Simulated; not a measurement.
**AlFH2S: composite energy at a relaxed geometry from a Python script**

A script is to give a composite energy at a relaxed geometry; the system is AlFH2S. SMILES: [F][AlH][SH].

Program: an electronic-structure code, driven from Python. The levels of theory stand in the script. These are calculated values, not measurements.

**1. The system**

Bond lengths: F1–Al2 1.809 Å, Al2–S3 2.240 Å, Al2–H4 1.561 Å, S3–H5 1.394 Å. Angles: F1–Al2–S3 118.7°, F1–Al2–H4 124.3°, S3–Al2–H4 117.0°, Al2–S3–H5 93.5°.

The script holds or builds the structure itself.

**2. Script**

The input, composite_alfh2s.py:

```python
"""Relax AlFH2S cheaply, then refine its energy."""

import dft
import numpy as np

GEOMETRY = """
F    -1.24950   -1.20760    1.26600
Al   -0.53950   -0.34410   -0.15640
S     1.66470    0.05160   -0.18180
H    -1.35940    0.12830   -1.39780
H     1.53360    1.29820    0.42850
"""

mol = dft.Crystal.molecule()
for line in GEOMETRY.strip().splitlines():
    symbol, *xyz = line.split()
    mol = mol.atom(symbol, [float(v) for v in xyz])

calculation = (
    mol.calculation()
    .basis(gaussian="def2-SVP")
    .functional("b3lyp")
)
symbols = [site.symbol for site in mol.cartesian_sites]
start = np.array([site.position_ang for site in mol.cartesian_sites], dtype=float)
r = calculation.relax(force_tolerance=0.01).run(threads=1, pin="off").report
end = np.array(r["positions_ang"])
print("final positions (A) and the move of each atom")
for symbol, xyz, old in zip(symbols, end, start):
    print(f"{symbol:2s} {xyz[0]:10.5f} {xyz[1]:10.5f} {xyz[2]:10.5f}   {np.linalg.norm(xyz - old):7.4f}")

minimum = dft.Crystal.molecule()
for symbol, place in zip(symbols, end):
    minimum = minimum.atom(symbol, place.tolist())
at_minimum = minimum.calculation()
# MP2 extrapolated to the basis limit, plus the small-basis difference CCSD(T) - MP2
level = lambda method, basis: at_minimum.basis(gaussian=basis).correlation(method).run(threads=1, pin="off").report
small, large, cluster = level("mp2", "cc-pVDZ"), level("mp2", "cc-pVTZ"), level("ccsd_t", "cc-pVDZ")
corr = lambda each: (each["free_energy_ev"] - each["reference_energy_ev"]) / 27.211386246
mp2_limit = (27 * corr(large) - 8 * corr(small)) / 19
pieces = {"HF / cc-pVTZ": large["reference_energy_ev"] / 27.211386246, "MP2 correlation, DZ-TZ limit": mp2_limit, "CCSD(T) - MP2 / cc-pVDZ": corr(cluster) - corr(small)}
for name, value in pieces.items():
    print(f"{name:32s} {value:14.6f} Ha")
print(f"{'sum':32s} {sum(pieces.values()):14.6f} Ha")
print("T1 diagnostic", round(cluster["correlation"]["coupled_cluster"]["t1_diagnostic"], 4))
```

**3. The input behind the calls**

The package turns the script's settings into the engine's input (first run):

```yaml
crystal:
  periodic: [false, false, false]
  atoms:
    - { symbol: F, position_ang: [-1.2495, -1.2076, 1.266] }
    - { symbol: Al, position_ang: [-0.5395, -0.3441, -0.1564] }
    - { symbol: S, position_ang: [1.6647, 0.0516, -0.1818] }
    - { symbol: H, position_ang: [-1.3594, 0.1283, -1.3978] }
    - { symbol: H, position_ang: [1.5336, 1.2982, 0.4285] }
basis:
  gaussian:
    orbitals: def2-SVP
hamiltonian:
  xc: b3lyp
relax:
  f_tol: 0.01
```

**4. The run**

Launch:

```console
$ python composite_alfh2s.py
```

The program printed:

```text
final positions (A) and the move of each atom
F    -1.08933   -0.64219    1.24856    0.5879
Al   -0.54690   -0.20188   -0.26537    0.1793
S     1.46180    0.63201   -0.42111    0.6598
H    -1.47629   -0.39438   -1.51275    0.5478
H     1.70062    0.53284    0.90918    0.9191
HF / cc-pVTZ                        -740.241116 Ha
MP2 correlation, DZ-TZ limit          -0.560311 Ha
CCSD(T) - MP2 / cc-pVDZ               -0.035056 Ha
sum                                 -740.836484 Ha
T1 diagnostic 0.0132
```

Wall time 35 s (1 thread of Arm Neoverse V1, shared host); peak memory 0.26 GiB.

**5. How the relaxation of run 0 went**

The steps of the relaxation:

```
step  energy from step 1 (eV)  largest force component (eV/Å)
   1                   0.0000                          2.5146
   2                  -0.2532                          1.3518
   3                  -0.3166                          0.2812
   4                  -0.3253                          0.0422
   5                  -0.3256                          0.0238
   6                  -0.3258                          0.0181
   7                  -0.3260                          0.0138
   8                  -0.3263                          0.0183
   9                  -0.3267                          0.0231
  10                  -0.3301                          0.0866
  11                  -0.3327                          0.0782
  12                  -0.3704                          0.4374
  13                  -0.3968                          1.0836
  14                  -0.5139                          0.2795
  15                  -0.5576                          0.1833
  16                  -0.5602                          0.0597
  17                  -0.5604                          0.0058
```

Step 1 is the start.

Before: Bond lengths: F1–Al2 1.809 Å, Al2–S3 2.240 Å, Al2–H4 1.561 Å, S3–H5 1.394 Å. Angles: F1–Al2–S3 118.7°, F1–Al2–H4 124.3°, S3–Al2–H4 117.0°, Al2–S3–H5 93.5°.

After: Bond lengths: F1–Al2 1.667 Å, Al2–S3 2.180 Å, Al2–H4 1.567 Å, S3–H5 1.355 Å. Angles: F1–Al2–S3 117.7°, F1–Al2–H4 119.8°, S3–Al2–H4 122.4°, Al2–S3–H5 93.7°.

Run 0 is this relaxation; the runs after it count from 1.

**6. The runs side by side**

One row for each of the 3 runs:

```csv
run,basis,method,energy (eV),iterations in all,CPU time (s)
1,cc-pVDZ,mp2,-20151.5555,14,0.49
2,cc-pVTZ,mp2,-20156.8142,16,1.4
3,cc-pVDZ,ccsd_t,-20152.5094,20,1.1
```

**7. Results**

```
        quantity           value
   T1 diagnostic          0.0132
composite energy  -740.836484 Ha
   runs compared               3
```

What this shows: All 3 runs converged (14 to 20 cycles). A T1 diagnostic under about 0.02 supports a single-reference treatment, as here. Run 0: The relaxation took 16 moves; the largest shift is 0.919 Å, of atom 5 (H). So large a move can change the bonding: the results belong to the relaxed structure. The sum leaves out core correlation, relativity, the Hartree-Fock basis error and zero-point energy; a DZ-TZ extrapolation is rough. b3lyp holds the VWN-RPA fit, as in Gaussian; the form of ORCA and Turbomole is b3lyp5. Inner cores stay frozen, so this is valence correlation. For Al to Cl the sets with a tight d function, cc-pV(X+d)Z, are usual. An extrapolation from small basis sets is rough.
